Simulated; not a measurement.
Born–Oppenheimer molecular dynamics of BH4NO (7 atoms, charge 0, multiplicity 1). It starts from a relaxed structure.

The calculation used RKS B3LYP/cc-pVDZ.

```
ensemble                      : NVE (velocity Verlet)
time step                     : 0.5 fs
steps asked                   : 150
starting velocities drawn for : 200 K
seed                          : 863636
```

Frames 1 fs apart, positions in Å, forces in eV/Å.

Velocities at 15.0 fs (Å/ps):

```
B -2.03 3.04 -2.19
O -0.69 -0.41 1.29
H 4.38 -7.83 11.20
N 2.52 -1.01 -1.30
H -1.19 -1.56 -0.41
H 8.59 2.09 2.60
H -14.05 -4.72 7.62
```

```xyz
7
Properties=species:S:1:pos:R:3:forces:R:3 time_fs=15.0 energy_less_start_eV=0.081 T=75
B 0.041 0.101 -0.023 -1.00 -0.48 1.41
O 0.024 -0.521 1.227 -0.55 0.15 -0.07
H -0.858 -0.557 1.630 0.29 0.16 -0.16
N 1.234 -0.024 -0.688 1.27 0.39 -1.20
H 2.077 -0.384 -0.261 -0.07 -0.25 0.25
H 1.445 0.412 -1.573 -0.18 0.13 -0.14
H -0.934 0.674 -0.468 0.23 -0.10 -0.10
7
Properties=species:S:1:pos:R:3:forces:R:3 time_fs=16.0 energy_less_start_eV=0.083 T=72
B 0.039 0.103 -0.024 -0.89 -0.59 1.47
O 0.023 -0.521 1.228 -0.40 0.19 -0.21
H -0.853 -0.564 1.640 0.20 0.18 -0.17
N 1.237 -0.025 -0.690 0.96 0.44 -1.10
H 2.076 -0.386 -0.260 0.00 -0.27 0.30
H 1.453 0.415 -1.571 -0.17 0.14 -0.17
H -0.947 0.669 -0.461 0.30 -0.09 -0.12
7
Properties=species:S:1:pos:R:3:forces:R:3 time_fs=17.0 energy_less_start_eV=0.080 T=76
B 0.036 0.106 -0.024 -0.65 -0.71 1.43
O 0.022 -0.522 1.230 -0.15 0.23 -0.37
H -0.845 -0.570 1.649 0.00 0.18 -0.11
N 1.241 -0.025 -0.692 0.64 0.48 -0.92
H 2.075 -0.392 -0.257 0.00 -0.25 0.27
H 1.459 0.419 -1.571 -0.16 0.13 -0.15
H -0.957 0.663 -0.455 0.32 -0.06 -0.15
7
Properties=species:S:1:pos:R:3:forces:R:3 time_fs=18.0 energy_less_start_eV=0.076 T=83
B 0.032 0.107 -0.023 -0.33 -0.81 1.31
O 0.021 -0.522 1.231 0.11 0.25 -0.50
H -0.838 -0.573 1.657 -0.22 0.18 -0.03
N 1.245 -0.026 -0.695 0.33 0.48 -0.67
H 2.073 -0.399 -0.250 -0.06 -0.18 0.18
H 1.464 0.425 -1.572 -0.13 0.09 -0.11
H -0.964 0.656 -0.451 0.30 -0.01 -0.18
7
Properties=species:S:1:pos:R:3:forces:R:3 time_fs=19.0 energy_less_start_eV=0.072 T=88
B 0.028 0.108 -0.021 0.05 -0.89 1.13
O 0.020 -0.522 1.231 0.26 0.25 -0.56
H -0.832 -0.575 1.664 -0.36 0.18 0.02
N 1.249 -0.026 -0.699 0.03 0.46 -0.39
H 2.071 -0.409 -0.242 -0.15 -0.08 0.05
H 1.467 0.431 -1.574 -0.09 0.04 -0.03
H -0.968 0.650 -0.448 0.25 0.04 -0.21
7
Properties=species:S:1:pos:R:3:forces:R:3 time_fs=20.0 energy_less_start_eV=0.071 T=90
B 0.024 0.108 -0.018 0.43 -0.94 0.88
O 0.019 -0.522 1.232 0.26 0.23 -0.50
H -0.830 -0.576 1.672 -0.33 0.18 -0.01
N 1.254 -0.025 -0.703 -0.27 0.43 -0.09
H 2.067 -0.419 -0.234 -0.22 0.02 -0.09
H 1.470 0.437 -1.577 -0.04 -0.01 0.04
H -0.970 0.643 -0.447 0.18 0.09 -0.23
7
Properties=species:S:1:pos:R:3:forces:R:3 time_fs=21.0 energy_less_start_eV=0.073 T=88
B 0.020 0.108 -0.014 0.77 -0.93 0.58
O 0.018 -0.521 1.232 0.11 0.18 -0.33
H -0.831 -0.574 1.679 -0.17 0.19 -0.10
N 1.258 -0.025 -0.707 -0.60 0.39 0.20
H 2.062 -0.429 -0.226 -0.22 0.09 -0.21
H 1.472 0.444 -1.579 0.00 -0.05 0.09
H -0.970 0.638 -0.449 0.11 0.13 -0.23
7
Properties=species:S:1:pos:R:3:forces:R:3 time_fs=22.0 energy_less_start_eV=0.077 T=81
B 0.017 0.106 -0.009 1.05 -0.88 0.24
O 0.017 -0.521 1.231 -0.09 0.11 -0.11
H -0.833 -0.571 1.686 0.04 0.20 -0.22
N 1.261 -0.024 -0.710 -0.96 0.36 0.46
H 2.054 -0.438 -0.221 -0.14 0.12 -0.27
H 1.474 0.450 -1.580 0.04 -0.07 0.10
H -0.969 0.634 -0.452 0.07 0.15 -0.21
7
Properties=species:S:1:pos:R:3:forces:R:3 time_fs=23.0 energy_less_start_eV=0.083 T=72
B 0.015 0.104 -0.005 1.23 -0.76 -0.13
O 0.016 -0.520 1.231 -0.23 0.04 0.10
H -0.835 -0.566 1.690 0.18 0.19 -0.29
N 1.264 -0.022 -0.714 -1.31 0.35 0.68
H 2.045 -0.446 -0.218 0.00 0.11 -0.28
H 1.476 0.455 -1.580 0.07 -0.07 0.09
H -0.967 0.631 -0.458 0.06 0.15 -0.16
7
Properties=species:S:1:pos:R:3:forces:R:3 time_fs=24.0 energy_less_start_eV=0.088 T=64
B 0.014 0.101 0.000 1.32 -0.61 -0.50
O 0.015 -0.520 1.231 -0.25 -0.03 0.24
H -0.836 -0.558 1.692 0.19 0.18 -0.29
N 1.266 -0.021 -0.717 -1.60 0.33 0.84
H 2.037 -0.453 -0.218 0.16 0.07 -0.26
H 1.480 0.459 -1.580 0.09 -0.06 0.05
H -0.965 0.630 -0.465 0.08 0.12 -0.09
7
Properties=species:S:1:pos:R:3:forces:R:3 time_fs=25.0 energy_less_start_eV=0.091 T=60
B 0.014 0.098 0.004 1.33 -0.43 -0.84
O 0.014 -0.519 1.231 -0.14 -0.09 0.31
H -0.835 -0.550 1.691 0.07 0.15 -0.21
N 1.267 -0.019 -0.719 -1.78 0.30 0.96
H 2.029 -0.459 -0.220 0.30 0.03 -0.22
H 1.484 0.463 -1.579 0.09 -0.04 0.02
H -0.962 0.630 -0.473 0.12 0.07 -0.01
7
Properties=species:S:1:pos:R:3:forces:R:3 time_fs=26.0 energy_less_start_eV=0.090 T=61
B 0.015 0.093 0.007 1.28 -0.23 -1.13
O 0.013 -0.519 1.231 0.05 -0.15 0.32
H -0.833 -0.539 1.688 -0.13 0.13 -0.09
N 1.267 -0.017 -0.721 -1.79 0.25 1.03
H 2.025 -0.465 -0.224 0.37 0.01 -0.20
H 1.489 0.467 -1.577 0.06 -0.03 0.00
H -0.958 0.631 -0.481 0.16 0.02 0.07
```

Of the whole run (75 fs, mean temperature of the second half 98 K): The conserved energy stayed within 0.05 meV per atom of its start (net change 0.034 meV per atom), so the integration is sound. Over the second half the temperature averaged 0.49 of the 200 K drawn at the start: a run that starts near a minimum puts about half its kinetic energy into the potential. A run of 0.075 ps of so small a system gives no equilibrium averages.

Run time: 2.8 min on 1 thread of Arm Neoverse V2, with other jobs on the host, peak memory 0.1 GiB.
